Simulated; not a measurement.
A run for the program: R-CCSD(T)/aug-cc-pV(T+d)Z on CH3Cl (SMILES CCl) with ghost functions, monomers drawn apart or pushed together. Files ending in .json are basis or fitting sets from the Basis Set Exchange.

Input:
```yaml
crystal:
  periodic: [false, false, false]
  atoms:
    - {symbol: C, position_ang: [-0.26932197, 1.08040423, -0.42773151]}
    - {symbol: Cl, position_ang: [-0.15216577, -0.70344389, -0.26954953]}
    - {symbol: H, position_ang: [-1.19973286, 1.31737333, -0.93468570]}
    - {symbol: H, position_ang: [-0.25586036, 1.51169137, 0.56865453]}
    - {symbol: H, position_ang: [0.58093530, 1.42792704, -1.00660750]}
basis:
  gaussian:
    orbitals: aug-cc-pV_T+d_Z.json
    ghost_atoms:
      - {symbol: H, position_ang: [-0.02544253, 0.64773000, 5.63752171]}
      - {symbol: H, position_ang: [-0.01837614, 0.19179665, 5.04833570]}
magnetization: {spin_polarized: false}
correlation: {method: ccsd_t, electrons: outside_noble_gas}
scf: {lower_state_search: off}
```

The log:

```
WARN dft: RAYON_NUM_THREADS=1 ignored (pool sized by the plan → 1); use --threads N
Functional definition: HF
these checks for a lower state are left out or cut short: stability, starts, cluster_reference, orbital_swaps, neighbouring_geometries, increment
integrals: 1.00 GiB planned
1195 factors; integrals over basis functions are off by at most 9.4e-4 eV
mean field: 0.50 GiB planned
mean field evaluation 1: about -13581.8331 eV, gradient 1.6e1 eV
mean field evaluation 2: about -13581.8338 eV, gradient 1.6e1 eV
mean field evaluation 4: about -13582.5443 eV, gradient 1.8e0 eV
mean field evaluation 8: about -13582.5557 eV, gradient 4.7e-5 eV
mean field -13582.55568631 eV, -499.1497148848 hartree, gradient 4.8e-6 eV, S^2 0.000000; 0 other end points of the search recorded, 0 dependent functions left out
6 core orbitals not correlated
reference -13582.55568631 eV, -499.1497148848 hartree; 7, 7 occupied and 203, 203 virtual orbitals, 1195 factors
second order -10.36649519 eV of doubles, -0.00000000 eV of singles
coupled cluster: 1.18 GiB planned
cycle   1  -10.91252647 eV  change   -5.5e-1 eV  update   5.9e-2
cycle   2  -11.16305979 eV  change   -2.5e-1 eV  update   1.7e-2
cycle   3  -11.19918041 eV  change   -3.6e-2 eV  update   6.4e-3
cycle   4  -11.19733921 eV  change    1.8e-3 eV  update   1.5e-3
cycle   5  -11.19744997 eV  change   -1.1e-4 eV  update   4.5e-4
cycle   6  -11.19750634 eV  change   -5.6e-5 eV  update   1.3e-4
cycle   7  -11.19750561 eV  change    7.4e-7 eV  update   4.4e-5
cycle   8  -11.19751597 eV  change   -1.0e-5 eV  update   1.4e-5
perturbative correction -0.45319651 eV, -0.0166546645 hartree
Total energy: -13594.20639879 eV, -499.5778706713 hartree
Checks for a lower state left out: stability, starts, cluster_reference, orbital_swaps, neighbouring_geometries, increment
```

The run converged.

Cost: very roughly 2.5 core-minutes.
